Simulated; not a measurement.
Input (wB97X-V/def2-TZVP):

Input:
```yaml
crystal:
  periodic: [false, false, false]
  atoms:
    - {symbol: C, position_ang: [-0.54485347, -0.18957903, -0.22701755]}
    - {symbol: S, position_ang: [-0.40849046, -0.11078193, 1.39034889]}
    - {symbol: S, position_ang: [0.61281051, 0.18187407, -1.30521731]}
basis:
  gaussian:
    orbitals: def2-TZVP
hamiltonian:
  xc: {name: wB97X-V}
magnetization: {spin_polarized: true, initial_magnetization: 2}
relax: {f_tol: 0.003, max_steps: 100}
```

End of the output:

```
relax step   2: F+E_penalty+E_count = -22702.12153402 eV  Δ(F+E_penalty+E_count) = -4.092e-3 eV  max|allowed force component| = 1.810e-1 eV/Å  Δτ_max = 0.0085 Å  (55 SCF iters, accepted)
these checks for a lower state are left out or cut short: starts, cluster_reference, orbital_swaps, neighbouring_geometries, increment
integrals: 0.04 GiB planned
722 factors; their error is unknown
integrals: 0.08 GiB planned
143 factors; integrals over basis functions are off by at most 6.9e-6 eV
mean field: 0.55 GiB planned
mean field -22702.12305953 eV, -834.2876343862 hartree, gradient 1.4e-5 eV, S^2 2.010078; 0 other end points of the search recorded, 0 dependent functions left out
the calculation of the forces begins
reference -22702.12305852 eV, -834.2876343488 hartree; 20, 18 occupied and 85, 87 virtual orbitals, 722 factors
relax step   3: F+E_penalty+E_count = -22702.12305953 eV  Δ(F+E_penalty+E_count) = -1.526e-3 eV  max|allowed force component| = 3.680e-2 eV/Å  Δτ_max = 0.0098 Å  (60 SCF iters, accepted)
these checks for a lower state are left out or cut short: starts, cluster_reference, orbital_swaps, neighbouring_geometries, increment
integrals: 0.04 GiB planned
722 factors; their error is unknown
integrals: 0.08 GiB planned
143 factors; integrals over basis functions are off by at most 6.9e-6 eV
mean field: 0.55 GiB planned
mean field -22702.12309454 eV, -834.2876356727 hartree, gradient 1.4e-5 eV, S^2 2.010085; 0 other end points of the search recorded, 0 dependent functions left out
the calculation of the forces begins
reference -22702.12309352 eV, -834.2876356352 hartree; 20, 18 occupied and 85, 87 virtual orbitals, 722 factors
relax step   4: F+E_penalty+E_count = -22702.12309454 eV  Δ(F+E_penalty+E_count) = -3.501e-5 eV  max|allowed force component| = 3.533e-2 eV/Å  Δτ_max = 0.0042 Å  (57 SCF iters, accepted)
these checks for a lower state are left out or cut short: starts, cluster_reference, orbital_swaps, neighbouring_geometries, increment
integrals: 0.04 GiB planned
722 factors; their error is unknown
integrals: 0.08 GiB planned
143 factors; integrals over basis functions are off by at most 6.9e-6 eV
mean field: 0.55 GiB planned
mean field evaluation 64: about -22702.1231 eV, gradient 2.5e-5 eV
mean field -22702.12313329 eV, -834.2876370967 hartree, gradient 2.6e-5 eV, S^2 2.010080; 0 other end points of the search recorded, 0 dependent functions left out
the calculation of the forces begins
reference -22702.12313227 eV, -834.2876370593 hartree; 20, 18 occupied and 85, 87 virtual orbitals, 722 factors
relax step   5: F+E_penalty+E_count = -22702.12313329 eV  Δ(F+E_penalty+E_count) = -3.875e-5 eV  max|allowed force component| = 9.861e-5 eV/Å  Δτ_max = 0.0013 Å  (48 SCF iters, accepted)
integrals: 0.04 GiB planned
722 factors; their error is unknown
integrals: 0.08 GiB planned
143 factors; integrals over basis functions are off by at most 6.9e-6 eV
mean field: 0.55 GiB planned
mean field -22702.12313329 eV, -834.2876370967 hartree, gradient 2.6e-5 eV, S^2 2.010080; 2 other end points of the search recorded, 0 dependent functions left out
the calculation of the forces begins
reference -22702.12313227 eV, -834.2876370593 hartree; 20, 18 occupied and 85, 87 virtual orbitals, 722 factors
Total energy: -22702.12313227 eV, -834.2876370593 hartree
Atom 0 at    -0.556241    -0.193541    -0.231762 Å, force    -0.000099    -0.000034    -0.000041 eV/Å
Atom 1 at    -0.396107    -0.106884     1.375066 Å, force     0.000073     0.000024    -0.000043 eV/Å
Atom 2 at     0.611815     0.181938    -1.285190 Å, force     0.000025     0.000010     0.000084 eV/Å
Dipole moment:     0.103903     0.036152     0.043292 e Å
```

This is an excited triplet: at this geometry the singlet lies 1.06 eV lower at RI-MP2/CBS(aug-cc-pV(T+d)Z,aug-cc-pV(Q+d)Z)+[CCSD(T)-MP2]/aug-cc-pV(T+d)Z.
